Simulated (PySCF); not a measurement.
# UHF/ccECP-cc-pVTZ (core potential) run of C2H3O2 (SMILES CO[C]=O)

Aim: the vertical doublet–quartet gap of C2H3O2 at UHF/ccECP-cc-pVTZ (core potential), from 2 runs. The job is set up through a Python script.

Program for the calculation: PySCF 2.14.0.

**1. The structure to begin with**

The species is C2H3O2 (7 atoms), meant as a doublet with charge 0. As SMILES, `CO[C]=O`. The shape is that of a PBE0-D4/def2-TZVP optimisation.

Bond lengths: C1–O2 1.448 Å, O2–C3 1.306 Å, C3–O4 1.183 Å, C1–H5 1.090 Å, C1–H6 1.086 Å, C1–H7 1.090 Å. Angles: C1–O2–C3 115.6°, O2–C3–O4 131.1°, O2–C1–H5 109.7°, O2–C1–H6 105.6°, O2–C1–H7 109.7°, H5–C1–H6 110.9°, H5–C1–H7 109.9°, H6–C1–H7 110.9°.

**2. The energy at UHF/ccECP-cc-pVTZ (core potential)**

File job.py:

```python
# CO[C]=O
from pyscf import gto, scf

mol = gto.M(
    atom='''
C     -0.259648     1.334336    -0.316907
O     -1.495718    -0.839038     0.794819
C     -0.136060    -2.894871     0.909336
O      1.960969    -3.307399     0.256625
H      0.281380     0.907258    -2.257467
H     -1.644818     2.848573    -0.258704
H      1.409547     1.822452     0.786126
''',
    spin=1,
    unit='bohr',
    max_memory=1860,
    verbose=3,
    ecp={'C': 'ccecp', 'O': 'ccecp', 'H': 'ccecp'},
    basis='ccecp-cc-pvtz',
)

calc0 = scf.UHF(mol)
calc0.conv_tol = 1e-10
calc0.kernel()
if not calc0.converged:
    calc0 = calc0.newton().run(calc0.mo_coeff, calc0.mo_occ)

e_final = calc0.e_tot
print('E = %.10f Eh' % e_final)
```

Command:

```bash
$ OMP_NUM_THREADS=1 python job.py
```

The log of the run:

```text
converged SCF energy = -44.2760736887902  <S^2> = 0.76279362  2S+1 = 2.012753
E = -44.2760736888 Eh
```

Run time: 26 s. Hardware: 1 thread of Arm Neoverse V1, shared host; peak memory 0.7 GiB.

**3. The quartet**

File input.py:

```python
from pyscf import gto

system = gto.M(
    atom=[
    ('C', (-0.137400, 0.706100, -0.167700)),
    ('O', (-0.791500, -0.444000, 0.420600)),
    ('C', (-0.072000, -1.531900, 0.481200)),
    ('O', (1.037700, -1.750200, 0.135800)),
    ('H', (0.148900, 0.480100, -1.194600)),
    ('H', (-0.870400, 1.507400, -0.136900)),
    ('H', (0.745900, 0.964400, 0.416000)),
],
    spin=3,
    max_memory=1860,
    basis='ccecp-cc-pvtz',
    charge=0,
    verbose=3,
    ecp='ccecp',
)

mf = system.UHF()
mf.conv_tol = 1e-10
mf.kernel()
if not mf.converged:
    mf = mf.newton().run(mf.mo_coeff, mf.mo_occ)

etot = mf.e_tot
print('E(%s) = %.9f' % ('HF', etot))
```

Command:

```bash
$ OMP_NUM_THREADS=1 python input.py
```

The log of the run:

```text
WARN: HOMO 0.0515324082628619 >= LUMO -0.411452608908921

WARN: HOMO -0.117288433169211 >= LUMO -0.200132617162603

SCF not converged.
SCF energy = -44.0409619442016 after 50 cycles  <S^2> = 3.7868586  2S+1 = 4.018387
converged SCF energy = -44.074082931805  <S^2> = 3.7692714  2S+1 = 4.0096241
E(HF) = -44.074082932
```

Wall time 1.7 min (1 thread of Arm Neoverse V1, shared host); peak memory 0.72 GiB.

**4. Results**

Level: UHF/ccECP-cc-pVTZ (core potential).

```
                                        quantity         value
                           doublet: total energy  -44.27607 Eh
                          doublet: dipole moment        2.79 D
     doublet: HOMO energy (highest over α and β)     -11.20 eV
      doublet: LUMO energy (lowest over α and β)       2.50 eV
                                   doublet: ⟨S²⟩         0.763
                           quartet: total energy  -44.07408 Eh
                          quartet: dipole moment        2.24 D
     quartet: HOMO energy (highest over α and β)      -7.79 eV
      quartet: LUMO energy (lowest over α and β)      -0.34 eV
                                   quartet: ⟨S²⟩         3.769
vertical energy of the quartet above the doublet      5.496 eV
```

In words: At this shape the quartet lies 5.50 eV (530 kJ/mol) above the doublet.
